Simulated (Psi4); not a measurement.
# CH3NS (SMILES NC=S) at M06-L/aug-cc-pVDZ

Aim: the energy change on altering one bond length of CH3NS at M06-L/aug-cc-pVDZ, from 2 runs. The job is set up through a QCSchema input.

Program for the calculation: Psi4 1.11.

## 1. Starting point

CH3NS has 6 atoms, charge 0, and is taken as a singlet. SMILES: `NC=S`. The coordinates come from a PBE0-D4/def2-TZVP relaxation. This is one conformer, not always the lowest.

Bond lengths: N1–C2 1.334 Å, C2–S3 1.630 Å, N1–H4 1.007 Å, N1–H5 1.005 Å, C2–H6 1.092 Å. Angles: N1–C2–S3 126.0°, N1–C2–H6 112.7°, S3–C2–H6 121.3°, C2–N1–H4 119.2°, C2–N1–H5 121.6°, H4–N1–H5 119.2°.

## 2. A single-point energy at M06-L/aug-cc-pVDZ

Input file ch3ns.json:

```json
{
 "schema_name": "qcschema_input",
 "schema_version": 1,
 "molecule": {
  "schema_name": "qcschema_molecule",
  "schema_version": 2,
  "symbols": ["N", "C", "S", "H", "H", "H"],
  "geometry": [-1.20243273, -0.09168951, -0.66779142, 0.96963737, 0.26658366, 0.5616266, 2.96581177, -1.92837102, 1.38978018, -1.71199738, -1.85930153, -1.15745725, -2.34316591, 1.35841073, -1.11805646, 1.32214688, 2.25434878, 0.99191724],
  "molecular_charge": 0,
  "molecular_multiplicity": 1,
  "fix_symmetry": "c1"
 },
 "driver": "energy",
 "model": {
  "method": "m06-l",
  "basis": "aug-cc-pVDZ"
 },
 "keywords": {
  "reference": "rks",
  "puream": true,
  "e_convergence": 1e-09,
  "d_convergence": 1e-08,
  "scf_type": "pk",
  "dft_radial_points": 99,
  "dft_spherical_points": 590,
  "scf_properties": ["MULLIKEN_CHARGES", "DIPOLE", "MAYER_INDICES"]
 }
}
```

Launch:

```sh
$ psi4 --qcschema ch3ns.json -n 1 --memory 2200MB
```

stdout:

```text
[...]
  Running in c1 symmetry.
[...]
  Nuclear repulsion =   95.091830033037226
[...]
  Multiplicity = 1
[...]
  Nalpha       = 16
  Nbeta        = 16
[...]
    Number of basis functions: 100
[...]
   @RKS iter   1:  -492.46638299937860    1.23684e-02   8.82512e-03 DIIS/ADIIS
[...]
   @RKS iter  12:  -492.85629622911688   -1.17666e-11   7.33019e-09 DIIS
[...]
    Orbital Energies [Eh]
    ---------------------
    Doubly Occupied:
       1A    -88.503946     2A    -14.242352     3A    -10.151877
       4A     -7.857448     5A     -5.768507     6A     -5.763949
       7A     -5.758296     8A     -0.933666     9A     -0.722371
      10A     -0.586685    11A     -0.534071    12A     -0.444020
      13A     -0.363632    14A     -0.344323    15A     -0.228588
      16A     -0.194202
[...]
  @RKS Final Energy:  -492.85629622911688
   => Energetics <=
    Nuclear Repulsion Energy =             95.0918300330372261
    One-Electron Energy =                -866.1692212674959137
    Two-Electron Energy =                 317.3646137834997489
    DFT Exchange-Correlation Energy =     -39.1435187781579259
    Empirical Dispersion Energy =           0.0000000000000000
    VV10 Nonlocal Energy =                  0.0000000000000000
    Total Energy =                       -492.8562962291168787
[...]
 Multipole Moments:
 ------------------------------------------------------------------------------------
     Multipole            Electronic (a.u.)      Nuclear  (a.u.)        Total (a.u.)
 ------------------------------------------------------------------------------------
 L = 1.  Multiply by 2.5417464519 to convert [e a0] to [Debye]
 Dipole X            :          2.0436792           -3.4496468           -1.4059677
 Dipole Y            :         -1.4645943            2.2693041            0.8047097
 Dipole Z            :          0.9414227           -1.6134354           -0.6720127
 Magnitude           :                                                    1.7538255
[...]
  Mulliken Charges: (a.u.)
   Center  Symbol    Alpha    Beta     Spin     Total
       1     N     3.42598  3.42598  0.00000  0.14804
       2     C     2.82106  2.82106  0.00000  0.35789
       3     S     8.08590  8.08590  0.00000 -0.17181
       4     H     0.52055  0.52055  0.00000 -0.04111
       5     H     0.51372  0.51372  0.00000 -0.02744
       6     H     0.63278  0.63278  0.00000 -0.26557
   Total alpha = 16.00000, Total beta = 16.00000, Total charge = -0.00000
  Mayer Bond Indices:
[...]
```

The result, in JSON:

```text
{
 "driver": "energy",
 "model": {
  "method": "m06-l",
  "basis": "aug-cc-pVDZ"
 },
 "success": true,
 "return_result": -492.8562962291169,
 "properties": {
  "calcinfo_nbasis": 100,
  "calcinfo_nmo": 100,
  "calcinfo_nalpha": 16,
  "calcinfo_nbeta": 16,
  "calcinfo_natom": 6,
  "nuclear_repulsion_energy": 95.09183003303723,
  "return_energy": -492.8562962291169,
  "scf_one_electron_energy": -866.1692212674959,
  "scf_two_electron_energy": 317.36461378349975,
  "scf_xc_energy": -39.143518778157926,
  "scf_dipole_moment": [-1.405967673980716, 0.8047097120113198, -0.6720126832985786],
  "scf_total_energy": -492.8562962291169,
  "scf_iterations": 12
 }
}
```

It took 52 s on 1 thread of AMD EPYC 7R43 (Zen 3), shared host; peak memory 1.3 GiB.

## 3. The distorted shape, same level

Input file job.json:

```json
{
  "schema_name": "qcschema_input",
  "schema_version": 1,
  "molecule": {
    "schema_name": "qcschema_molecule",
    "schema_version": 2,
    "symbols": ["N", "C", "S", "H", "H", "H"],
    "geometry": [-2.28839976, -0.27081476, -1.28246263, 0.96963737, 0.26658366, 0.5616266, 2.96581177, -1.92837102, 1.38978018, -2.7979644, -2.03842678, -1.77212847, -3.42913293, 1.17928548, -1.73272768, 1.32214688, 2.25434878, 0.99191724],
    "molecular_charge": 0,
    "molecular_multiplicity": 1,
    "fix_symmetry": "c1"
  },
  "driver": "energy",
  "model": {
    "method": "m06-l",
    "basis": "aug-cc-pVDZ"
  },
  "keywords": {
    "reference": "rks",
    "puream": true,
    "e_convergence": 1e-09,
    "d_convergence": 1e-08,
    "scf_type": "pk",
    "dft_radial_points": 99,
    "dft_spherical_points": 590,
    "scf_properties": ["LOWDIN_CHARGES", "DIPOLE", "QUADRUPOLE"]
  }
}
```

Launch:

```sh
$ psi4 --qcschema job.json -n 1 --memory 2200MB
```

stdout:

```text
[...]
  Running in c1 symmetry.
[...]
  Nuclear repulsion =   83.310066218943334
[...]
  Multiplicity = 1
[...]
  Nalpha       = 16
  Nbeta        = 16
[...]
    Number of basis functions: 100
[...]
   @RKS iter   1:  -492.06666429026524   -7.38197e-02   1.13080e-02 ADIIS/DIIS
[...]
   @RKS iter  14:  -492.73743050757105   -7.90124e-12   6.54253e-09 DIIS
[...]
    Orbital Energies [Eh]
    ---------------------
    Doubly Occupied:
       1A    -88.568185     2A    -14.190498     3A    -10.192909
       4A     -7.919133     5A     -5.829218     6A     -5.826687
       7A     -5.820631     8A     -0.794343     9A     -0.760426
      10A     -0.560682    11A     -0.449107    12A     -0.398350
      13A     -0.362007    14A     -0.314035    15A     -0.238350
      16A     -0.210350
[...]
  @RKS Final Energy:  -492.73743050757105
   => Energetics <=
    Nuclear Repulsion Energy =             83.3100662189433336
    One-Electron Energy =                -842.4471094783085618
    Two-Electron Energy =                 305.3129725212624521
    DFT Exchange-Correlation Energy =     -38.9133597694682933
    Empirical Dispersion Energy =           0.0000000000000000
    VV10 Nonlocal Energy =                  0.0000000000000000
    Total Energy =                       -492.7374305075710481
[...]
 Multipole Moments:
 ------------------------------------------------------------------------------------
     Multipole            Electronic (a.u.)      Nuclear  (a.u.)        Total (a.u.)
 ------------------------------------------------------------------------------------
 L = 1.  Multiply by 2.5417464519 to convert [e a0] to [Debye]
 Dipole X            :          3.8979000           -4.0974749           -0.1995749
 Dipole Y            :         -1.7416623            2.1624478            0.4207855
 Dipole Z            :          1.9212750           -1.9801143           -0.0588394
 Magnitude           :                                                    0.4694174
 L = 2.  Multiply by 1.3450342976 to convert [e a0^2] to [Debye ang]
 Quadrupole XX       :       -190.1614867          172.1976290          -17.9638577
 Quadrupole XY       :         50.8178822          -51.1770530           -0.3591707
[...]
```

The result, in JSON:

```text
{
 "driver": "energy",
 "model": {
  "method": "m06-l",
  "basis": "aug-cc-pVDZ"
 },
 "success": true,
 "return_result": -492.73743050757105,
 "properties": {
  "calcinfo_nbasis": 100,
  "calcinfo_nmo": 100,
  "calcinfo_nalpha": 16,
  "calcinfo_nbeta": 16,
  "calcinfo_natom": 6,
  "nuclear_repulsion_energy": 83.31006621894333,
  "return_energy": -492.73743050757105,
  "scf_one_electron_energy": -842.4471094783086,
  "scf_two_electron_energy": 305.31297252126245,
  "scf_xc_energy": -38.91335976946829,
  "scf_dipole_moment": [-0.19957488593266737, 0.42078551951445675, -0.05883939795149451],
  "scf_total_energy": -492.73743050757105,
  "scf_iterations": 14
 }
}
```

Run time: 81 s. Hardware: 1 thread of AMD EPYC 7R43 (Zen 3), shared host; peak memory 1.3 GiB.

## 4. Results

At M06-L/aug-cc-pVDZ:

| quantity | value |
| --- | --- |
| first shape: total energy | -492.85630 Eh |
| first shape: dipole moment | 4.46 D |
| first shape: HOMO energy | -5.28 eV |
| first shape: LUMO energy | -1.82 eV |
| first shape: HOMO–LUMO gap | 3.46 eV |
| distorted shape: total energy | -492.73743 Eh |
| distorted shape: dipole moment | 1.19 D |
| distorted shape: HOMO energy | -5.72 eV |
| distorted shape: LUMO energy | -3.37 eV |
| distorted shape: HOMO–LUMO gap | 2.35 eV |
| energy change with the N1–C2 bond stretched from 1.334 to 2.001 Å | 3.235 eV |

In words: With the N1–C2 bond stretched from 1.334 to 2.001 Å the energy rises by 3.23 eV (75 kcal/mol). The first shape isn't relaxed at this level, so the change isn't measured from a minimum. A restricted reference can't describe the breaking bond well at this length.
